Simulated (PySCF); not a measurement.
Gas-phase reaction: 2 CHF + 3 C2H4 ⇌ 2 HF + 2 C4H6 (cyclic)

Method: PySCF energies (xtb for GFN2) plus ideal-gas RRHO corrections (1 bar). † marks an energy on the PBE0/def2-TZVP geometry and frequencies; other levels use their own. All species are closed-shell singlets. CHF: computed as isolated molecules; such fragments, hydroxides, amides, oligomers or adducts are transient or little studied in the gas.

BLYP/def2-TZVP† gives ΔH°(298 K) = -556 kJ.

Problem. What do PBE/def2-TZVP†, GFN2-xTB, PBE0/def2-SVP† give?

Solution. PBE/def2-TZVP†: -682 kJ; GFN2-xTB: -752 kJ; PBE0/def2-SVP†: -719 kJ. For scale, ΔH°(298 K) is -556 kJ at this level, -647 kJ at ωB97M-V/def2-TZVP†, and runs from -818 to -497 kJ over the 20 levels computed.
